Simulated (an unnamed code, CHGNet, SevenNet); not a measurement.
## CdCl2 (R-3m, No. 166): properties by level of theory

```json
[
 {"level (code)": "CHGNet 0.3.0", "lattice parameter a (Å)": "3.922", "lattice parameter c (Å)": "[?]"},
 {"level (code)": "SevenNet-0", "lattice parameter a (Å)": "[?]", "lattice parameter c (Å)": "19.966"},
 {"level (code)": "SevenNet-l3i5", "lattice parameter a (Å)": "[?]", "lattice parameter c (Å)": "[?]"},
 {"level (code)": "LDA (unnamed code)", "lattice parameter a (Å)": "3.767", "lattice parameter c (Å)": "[?]"},
 {"level (code)": "PBE-D3(BJ) (unnamed code)", "lattice parameter a (Å)": "3.857", "lattice parameter c (Å)": "17.577"}
]
```

Problem. Some entries are withheld; supply them.

Solution. 
- CHGNet 0.3.0, lattice parameter c (Å): 23.535
- SevenNet-0, lattice parameter a (Å): 3.908
- SevenNet-l3i5, lattice parameter a (Å): 3.912
- SevenNet-l3i5, lattice parameter c (Å): 19.617
- LDA (unnamed code), lattice parameter c (Å): 17.009

Caveats: the structure is the same layered one, but with wider gaps between the layers than at PBE-D3(BJ), and the potentials were trained on PBE and PBE+U data without a dispersion correction (CHGNet 0.3.0, SevenNet-0, SevenNet-l3i5); the cell moved over 20 % in volume from its start (CHGNet 0.3.0). The unnamed code's density-functional and Hartree–Fock values are scalar-relativistic unless marked +SOC, with PAW data made under PBE.

The computed numbers hold no vibrational or temperature effects.
